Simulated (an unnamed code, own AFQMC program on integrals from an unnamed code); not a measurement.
Breaking Sc3–O2 in ScCH3ClOF, singlet

```xyz
8

C    -0.7377   -0.7161    1.0743
O    -0.0513   -0.0384    0.0808
Sc    0.8581    0.7598   -1.2905
F     1.2876   -0.2737   -2.7261
Cl    1.4488    2.9920   -1.2237
H    -1.7311   -0.2653    1.2469
H    -0.1863   -0.6810    2.0307
H    -0.8881   -1.7772    0.8076
```

Products: ScClF (doublet, the lower of two spins tried; F–Sc–Cl) and CH₃O (doublet; CH3–O), each relaxed with PBE0/def2-SVP like the molecule; electronic energies without zero-point terms. Determinants: RHF, UHF and UHF in that order.

Basis def2-SVP. Only valence electrons are correlated. The unnamed code and our own AFQMC program on the same integrals; the CISD trial comes from CCSD amplitudes, and released means the phaseless constraint is let go. ± is one standard error of the sampling. The metal's outer-core s and p shells are frozen, which shifts wave-function levels against functionals. The errors of all members are added in quadrature.

No full CI on the walks' own integrals is used here. The released AFQMC energy serves as the reference, which it does only where one determinant dominates, the energy is flat over the last release times and near the phaseless one (40 meV or 2 meV an electron, half that with transition metals). On small molecules, where full CI could be run and the noise was under 10 meV, such values lay within 10 meV of it in 19 cases of 20, a flattering rate, since the rule was set on those same cases; what remains of the bias isn't in the error bar. Each member takes its own surest rung, up to full CI.

The best estimate is CCSD(T) at the basis-set limit (CBS: def2-TZVPP and def2-QZVPP, with their diffuse functions for anions and beside diffuse sets, CCSD(T) itself extrapolated) plus the step from CCSD(T) to AFQMC with the constraint released in def2-SVP. Rows without CBS are in def2-SVP, the functionals in def2-TZVP; B2PLYP and the wave-function rows carry a basis error of their own. Core correlation and relativity beyond core potentials are missing, and ± holds the sampling alone.

Cautions: no relativity below Rb; outer-core shells of the metal frozen; ScCH₃ClOF (singlet): the released value is read at 0.80 1/Eh with a noise of 12 meV, more than in the cases checked, later times being too noisy (meV from the phaseless value at times in 1/Eh: 10 ± 10 at 0.24, 15 ± 13 at 0.48, 13 ± 12 at 0.80, -16 ± 22 at 1.20), released reference can be 30 meV off for metals; ScClF (doublet): its ph-AFQMC/CISD value lies 19 ± 4 meV above CCSDT(Q).

Best estimate: 123.6 ± 0.3 kcal/mol.

```json
{"level": "HF", "bond energy (kcal/mol)": "93.5", "error against the best estimate (kcal/mol)": "-30.1 ± 0.3"}
{"level": "MP2", "bond energy (kcal/mol)": "130.7", "error against the best estimate (kcal/mol)": "7.1 ± 0.3"}
{"level": "CCSD", "bond energy (kcal/mol)": "120.8", "error against the best estimate (kcal/mol)": "-2.8 ± 0.3"}
{"level": "CCSD(T)", "bond energy (kcal/mol)": "122.3", "error against the best estimate (kcal/mol)": "-1.3 ± 0.3"}
{"level": "ph-AFQMC/CISD", "bond energy (kcal/mol)": "123.3 ± 0.2", "error against the best estimate (kcal/mol)": "-0.3 ± 0.4"}
{"level": "released AFQMC", "bond energy (kcal/mol)": "122.7 ± 0.3", "error against the best estimate (kcal/mol)": "-1.0"}
{"level": "HF/CBS", "bond energy (kcal/mol)": "89.6", "error against the best estimate (kcal/mol)": "-34.0 ± 0.3"}
{"level": "MP2/CBS", "bond energy (kcal/mol)": "132.9", "error against the best estimate (kcal/mol)": "9.3 ± 0.3"}
{"level": "CCSD(T)/CBS", "bond energy (kcal/mol)": "123.4", "error against the best estimate (kcal/mol)": "-0.2 ± 0.3"}
{"level": "PBE", "bond energy (kcal/mol)": "115.5", "error against the best estimate (kcal/mol)": "-8.1 ± 0.3"}
{"level": "r2SCAN", "bond energy (kcal/mol)": "115.0", "error against the best estimate (kcal/mol)": "-8.6 ± 0.3"}
{"level": "PBE0", "bond energy (kcal/mol)": "114.0", "error against the best estimate (kcal/mol)": "-9.6 ± 0.3"}
{"level": "B3LYP", "bond energy (kcal/mol)": "113.2", "error against the best estimate (kcal/mol)": "-10.4 ± 0.3"}
{"level": "wB97M-V", "bond energy (kcal/mol)": "118.2", "error against the best estimate (kcal/mol)": "-5.4 ± 0.3"}
{"level": "B2PLYP", "bond energy (kcal/mol)": "119.2", "error against the best estimate (kcal/mol)": "-4.4 ± 0.3"}
```

Correlation beyond CCSD(T) changes it by less than twice the noise. Going to the basis-set limit adds 1.2 kcal/mol at CCSD(T). The perturbative (T) step is worth +1.5 kcal/mol.

Best estimates are given only where the step beyond CCSD(T) is under 0.3 eV and no member's determinant is very poor (T1 over 0.05, or 0.07 for open shells, ⟨S²⟩ too high by 0.3, two states mixed), so the hardest cases are missing from such tables.

The functionals ran in a triple-zeta set and keep a basis error of their own, a few kJ/mol for each bond in atomization energies and more for double hybrids, so close places among them and the extrapolated levels can swap.

Each member of a difference takes its own highest rung, so a best estimate needn't equal the limit plus the step of one row. A walk keeps the symmetry of its determinant, which the program's search chose and which needn't be the lowest solution, so a lower state of the same spin and another symmetry isn't excluded. Released energies are given only where the last usable release times agree within the noise; a slower fall can still hide under it.

Run times on AMD EPYC 7R13 (Zen 3), for example: B3LYP/def2-SVP in the unnamed code (2 runs, 3 to 8 atoms), 5.5 to 6 s each on one thread; CCSD(T)/def2-SVP in the unnamed code (2 runs, 3 to 8 atoms), 4.4 to 8.5 s each on one NVIDIA H100 GPU, with one thread; PBE/def2-SVP in the unnamed code (2 runs, 3 to 8 atoms), 4 to 9 s each on one thread; CCSDT(Q)/def2-SVP in the unnamed code (3 atoms), 14 s on one NVIDIA H100 GPU, with one thread; r2SCAN/def2-SVP in the unnamed code (2 runs, 3 to 8 atoms), 9 to 21 s each on one thread. The times give a sense of scale, and aren't a controlled comparison. The hosts and some GPUs were shared, and the unnamed code was a development build.
